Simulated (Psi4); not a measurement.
**HNC (hydrogen isocyanide): M06-L/aug-cc-pVDZ (density fitting with cc-pvqz-jkfit, sweep point 5)**

Aim: the vertical electron affinity of HNC (hydrogen isocyanide) at M06-L/aug-cc-pVDZ (density fitting with cc-pvqz-jkfit, sweep point 5), from 2 runs. 

Program for the calculation: Psi4 1.11.

## Step 1: The structure to begin with

The species is HNC (3 atoms), meant as a singlet with charge 0. As SMILES, `[C-]#[NH+]`. The shape is that of a GFN2-xTB optimisation.

Bond lengths: C1–N2 1.158 Å, N2–H3 0.998 Å. Angles: C1–N2–H3 180.0°.

## Step 2: The energy at M06-L/aug-cc-pVDZ (density fitting with cc-pvqz-jkfit, sweep point 5)

File input.inp:

```
memory 1600 mb

molecule {
  0 1
  C     -1.17489942     1.66494320    -0.45517833
  N      0.05722091    -0.08021887     0.02224208
  H      1.11767852    -1.58472433     0.43293626
  units au
  symmetry c1
}

set basis aug-cc-pVDZ
set reference rks
set puream true
set scf_type df
set dft_radial_points 99
set dft_spherical_points 590
set df_basis_scf cc-pvqz-jkfit

energy_value, wavefunction = energy('m06-l', return_wfn=True)
```

The run is started by

```bash
$ psi4 -n 1 input.inp input.out
```

input.out:

```text
[...]
  Running in c1 symmetry.
[...]
  Nuclear repulsion =   24.371096260615673
[...]
  Multiplicity = 1
[...]
  Nalpha       = 7
  Nbeta        = 7
[...]
    Number of basis functions: 55
[...]
   @DF-RKS iter   1:   -93.22727675768787   -3.61429e-01   1.09494e-02 DIIS/ADIIS
[...]
   @DF-RKS iter   8:   -93.39977784175956   -7.68176e-09   2.36595e-07 DIIS
[...]
    Orbital Energies [Eh]
    ---------------------
    Doubly Occupied:
       1A    -14.232696     2A    -10.114071     3A     -0.925182
       4A     -0.634531     5A     -0.359554     6A     -0.359554
       7A     -0.291127
[...]
  @DF-RKS Final Energy:   -93.39977784175956
   => Energetics <=
    Nuclear Repulsion Energy =             24.3710962606156727
    One-Electron Energy =                -173.4817392141878258
    Two-Electron Energy =                  68.3106047110416910
    DFT Exchange-Correlation Energy =     -12.5997395992290961
    Empirical Dispersion Energy =           0.0000000000000000
    VV10 Nonlocal Energy =                  0.0000000000000000
    Total Energy =                        -93.3997778417595583
[...]
 Multipole Moments:
 ------------------------------------------------------------------------------------
     Multipole            Electronic (a.u.)      Nuclear  (a.u.)        Total (a.u.)
 ------------------------------------------------------------------------------------
 L = 1.  Multiply by 2.5417464519 to convert [e a0] to [Debye]
 Dipole X            :         -0.0889004            0.8293210            0.7404206
 Dipole Y            :          0.1185092           -1.1051794           -0.9866702
 Dipole Z            :         -0.0000000            0.0000000            0.0000000
 Magnitude           :                                                    1.2335885
[...]
```

Run time: 8.7 s. Hardware: 1 thread of AMD EPYC 7B13 (Zen 3), shared host; peak memory 0.91 GiB.

## Step 3: The doublet anion at the same level

File chn.inp:

```
memory 1600 mb

molecule system {
  -1 2
  C     -1.17489942     1.66494320    -0.45517833
  N      0.05722091    -0.08021887     0.02224208
  H      1.11767852    -1.58472433     0.43293626
  units au
  symmetry c1
}

set basis aug-cc-pVDZ
set reference uks
set puream true
set scf_type df
set dft_radial_points 99
set dft_spherical_points 590
set df_basis_scf cc-pvqz-jkfit
set maxiter 150

energy("m06-l")
```

The run is started by

```bash
$ psi4 -i chn.inp -o chn.out -n 1
```

chn.out:

```text
[...]
  Running in c1 symmetry.
[...]
  Nuclear repulsion =   24.371096260615673
[...]
  Multiplicity = 2
[...]
  Nalpha       = 8
  Nbeta        = 7
[...]
    Number of basis functions: 55
[...]
   @DF-UKS iter   1:   -92.86183860909065    4.00923e-03   1.55700e-02 ADIIS/DIIS
[...]
   @DF-UKS iter  19:   -93.39617876825933   -3.66468e-09   9.09241e-07 DIIS
[...]
   @S^2 Observed:                7.500896886E-01
[...]
    Orbital Energies [Eh]
    ---------------------
    Alpha Occupied:
       1A    -14.111465     2A     -9.993433     3A     -0.802759
       4A     -0.506431     5A     -0.238693     6A     -0.238693
       7A     -0.179294     8A      0.029278
    Alpha Virtual:
       9A      0.098329    10A      0.098330    11A      0.162265
      12A      0.186250    13A      0.186250    14A      0.189283
      15A      0.250945    16A      0.286422    17A      0.286422
      18A      0.325577    19A      0.427793    20A      0.446967
      21A      0.446969    22A      0.516051    23A      0.516051
      24A      0.550342    25A      0.611993    26A      0.611994
[...]
  @DF-UKS Final Energy:   -93.39617876825933
   => Energetics <=
    Nuclear Repulsion Energy =             24.3710962606156727
    One-Electron Energy =                -175.1345156071172084
    Two-Electron Energy =                  70.0530915984673470
    DFT Exchange-Correlation Energy =     -12.6858510202251473
    Empirical Dispersion Energy =           0.0000000000000000
    VV10 Nonlocal Energy =                  0.0000000000000000
    Total Energy =                        -93.3961787682593325
[...]
 Multipole Moments:
 ------------------------------------------------------------------------------------
     Multipole            Electronic (a.u.)      Nuclear  (a.u.)        Total (a.u.)
 ------------------------------------------------------------------------------------
 L = 1.  Multiply by 2.5417464519 to convert [e a0] to [Debye]
 Dipole X            :         -3.7140930            0.8293210           -2.8847720
 Dipole Y            :          4.9515980           -1.1051794            3.8464186
 Dipole Z            :          0.0000000            0.0000000            0.0000000
 Magnitude           :                                                    4.8079981
[...]
```

Run time: 26 s. Hardware: 1 thread of AMD EPYC 7B13 (Zen 3), shared host; peak memory 0.92 GiB.

## Step 4: Results

At M06-L/aug-cc-pVDZ (density fitting with cc-pvqz-jkfit, sweep point 5):

```
                                         quantity         value
                        singlet HNC: total energy  -93.39978 Eh
                       singlet HNC: dipole moment        3.14 D
                         singlet HNC: HOMO energy      -7.92 eV
                         singlet HNC: LUMO energy      -0.51 eV
                       singlet HNC: HOMO–LUMO gap       7.41 eV
                      doublet anion: total energy  -93.39618 Eh
doublet anion: HOMO energy (highest over α and β)       0.80 eV
 doublet anion: LUMO energy (lowest over α and β)       2.68 eV
                              doublet anion: ⟨S²⟩         0.750
vertical electron affinity (to the doublet anion)     -0.098 eV
```

What this shows: The anion lies 0.10 eV (2.3 kcal/mol) above the neutral: the electron isn't bound at this level, and such a value depends on the basis. The HOMO (doublet anion) lies at positive energy, 0.80 eV, as semi-local functionals often give for anions; only total energies tell whether the electron is bound.
